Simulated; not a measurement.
Input (RI-MP2/def2-TZVPPD): A basis named .json is the Basis Set Exchange file of that set.

Input:
```yaml
crystal:
  periodic: [false, false, false]
  atoms:
    - {symbol: Si, position_ang: [-0.00000000, -0.00000000, 0.00000000]}
    - {symbol: H, position_ang: [0.87559489, 0.85467525, 0.83309847]}
    - {symbol: H, position_ang: [-0.82219976, -0.86546541, 0.87529791]}
    - {symbol: H, position_ang: [-0.88619780, 0.85452031, -0.82197187]}
    - {symbol: H, position_ang: [0.83280267, -0.84373015, -0.88642451]}
basis:
  gaussian:
    orbitals: def2-TZVPPD.json
    fitting: {mean_field: def2-universal-jkfit, correlation: def2-TZVPPD-RIFIT.json}
magnetization: {spin_polarized: true, initial_magnetization: 2}
correlation: {method: mp2, electrons: outside_noble_gas}
```

End of the output:

```
Functional definition: HF
integrals: 0.03 GiB planned
200 factors; integrals over basis functions are off by at most 1.1e0 eV
295 factors; integrals over basis functions are off by at most 6.8e-1 eV
mean field: 0.16 GiB planned
mean field evaluation 1: about -7914.8556 eV, gradient 1.0e1 eV
mean field evaluation 2: about -7916.1434 eV, gradient 3.9e0 eV
mean field evaluation 4: about -7916.4575 eV, gradient 6.4e-1 eV
mean field evaluation 8: about -7916.4766 eV, gradient 3.2e-1 eV
mean field evaluation 16: about -7916.8701 eV, gradient 1.2e0 eV
mean field evaluation 32: about -7916.6988 eV, gradient 3.8e-3 eV
mean field evaluation 64: about -7916.9191 eV, gradient 3.6e-2 eV
mean field evaluation 96: about -7916.6370 eV, gradient 2.8e0 eV
mean field evaluation 128: about -7916.9192 eV, gradient 1.4e-6 eV
mean field evaluation 160: about -7916.4100 eV, gradient 1.7e0 eV
mean field evaluation 192: about -7915.9963 eV, gradient 2.2e-1 eV
mean field -7916.91922771 eV, -290.9414153376 hartree, gradient 1.5e-8 eV, S^2 2.005923; 19 other end points of the search recorded, 0 dependent functions left out
5 core orbitals not correlated
reference -7916.91922771 eV, -290.9414153376 hartree; 5, 3 occupied and 106, 108 virtual orbitals, 295 factors
second order -3.67649680 eV of doubles, -0.00000000 eV of singles
Total energy: -7920.59572450 eV, -291.0765241029 hartree
```
